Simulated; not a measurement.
Breaking the C1–Cl2 bond in CH3Cl (SMILES CCl) (multiplicity 1 held, fragments rigid). Energies count from the point at 1.794 Å.
Geometry at that point (charge 0, multiplicity 1):
```xyz
5

C     -1.13203    -0.05804    -0.02637
Cl     0.65954     0.03382     0.01537
H     -1.42222    -0.70024    -0.85239
H     -1.47516    -0.47157     0.91713
H     -1.52253     0.94519    -0.16770
```

R- and RO- levels are restricted; in cc, def2 and unpolarised 6-31G sets they are followed outwards from rest. Active spaces are followed from a long bond inwards. Curves can end on different states.

Correlated levels freeze the cores.

Programs: an electronic-structure code. Each number belongs to the level named beside it.

R-PBE/cc-pV(T+d)Z gives 471.2 kJ/mol for the energy at R = 5.742 Å.

### Question
How do the other levels lie against it? Give each less PBE: R-r2SCAN/cc-pV(T+d)Z, R-B3LYP/cc-pV(T+d)Z, R-wB97X-V/cc-pV(T+d)Z, R-MP2/cc-pV(T+d)Z, R-CCSD(T)/cc-pV(T+d)Z, SC-NEVPT2 on CASSCF(6,4)/cc-pV(T+d)Z, FIC-MRCISD+Q on CASSCF(6,4)/cc-pV(T+d)Z.

### Answer
R-r2SCAN/cc-pV(T+d)Z 31.7; R-B3LYP/cc-pV(T+d)Z 40.8; R-wB97X-V/cc-pV(T+d)Z 205.0; R-MP2/cc-pV(T+d)Z 52.5; R-CCSD(T)/cc-pV(T+d)Z -613.6; SC-NEVPT2 on CASSCF(6,4)/cc-pV(T+d)Z -88.2; FIC-MRCISD+Q on CASSCF(6,4)/cc-pV(T+d)Z -100.8 kJ/mol. 4 of 7 lie above PBE; the widest gap is to R-CCSD(T)/cc-pV(T+d)Z. At this distance restricted CCSD(T) has turned over and fallen below its own energy at 1.794 Å, which is a failure of the method on a closed-shell reference and not the bond's true energy.

Doubts at one or more of the structures used: a restricted determinant that unrestricted orbitals would lower (R-PBE/cc-pV(T+d)Z, R-r2SCAN/cc-pV(T+d)Z, R-B3LYP/cc-pV(T+d)Z, R-wB97X-V/cc-pV(T+d)Z, R-MP2/cc-pV(T+d)Z, R-CCSD(T)/cc-pV(T+d)Z); other coupled-cluster roots lie near (R-CCSD(T)/cc-pV(T+d)Z); T1 above 0.05 (R-CCSD(T)/cc-pV(T+d)Z); active orbitals that take no part (SC-NEVPT2 on CASSCF(6,4)/cc-pV(T+d)Z, FIC-MRCISD+Q on CASSCF(6,4)/cc-pV(T+d)Z).
